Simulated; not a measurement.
Intended: C2H6O, charge -1, doublet, at the geometry of the source list (a state made from the parent by changing its charge; the spin is typed, not shown lowest) (a gas-phase anion, which may not be bound at this level), HF/def2-SVP.

The input:
Input:
```yaml
crystal:
  periodic: [false, false, false]
  atoms:
    - {symbol: C, position_ang: [-0.86930000, 0.22680000, 0.20460000]}
    - {symbol: C, position_ang: [0.39090000, -0.35480000, -0.42720000]}
    - {symbol: O, position_ang: [1.55550000, 0.35850000, -0.07850000]}
    - {symbol: H, position_ang: [-1.74190000, -0.32460000, -0.13350000]}
    - {symbol: H, position_ang: [-0.98010000, 1.27070000, -0.07670000]}
    - {symbol: H, position_ang: [-0.81650000, 0.16210000, 1.29060000]}
    - {symbol: H, position_ang: [0.49360000, -1.41380000, -0.14560000]}
    - {symbol: H, position_ang: [0.33390000, -0.29170000, -1.51610000]}
    - {symbol: H, position_ang: [1.63380000, 0.36670000, 0.88230000]}
basis:
  gaussian:
    orbitals_basis: def2-SVP
hamiltonian:
  xc: hf
total_charge: -1
magnetization: {spin_polarized: true, initial_magnetization: 1}
```

The log (banner, timings and long lists left out):

```
Error: YAML parse error: error: line 15 column 5: unknown field `orbitals_basis`, expected one of orbitals, fitting, final_grid, nuclear_model, ghost_atoms, point_charges, symmetry_tolerance_ang, pivot_positions_ang, initial_orbitals, maximum_overlap, occupation
  --> <input>:15:5
   |
13 | basis:
14 |   gaussian:
15 |     orbitals_basis: def2-SVP
   |     ^ unknown field `orbitals_basis`, expected one of orbitals, fitting, final_grid, nuclear_model, ghost_atoms, point_charges, symmetry_tolerance_ang, pivot_positions_ang, initial_orbitals, maximum_overlap, occupation
16 | hamiltonian:
17 |   xc: hf
   |
```

Task: Diagnose this run.

Result: A key is misspelt. The program stops before any SCF cycle: `Error: YAML parse error: error: line 15 column 5: unknown field 'orbitals_basis', expected one of orbitals, fitting, final_grid, nuclear_model, ghost_atoms, point_charges, symmetry_tolerance_ang, pivot_positions_ang, initial_orbitals, maximum_overlap, occupati`. Mend: orbitals.
Input:
```diff
   gaussian:
-    orbitals_basis: def2-SVP
+    orbitals: def2-SVP
 hamiltonian:
```
The mended run converges to -153.80138 Eh.
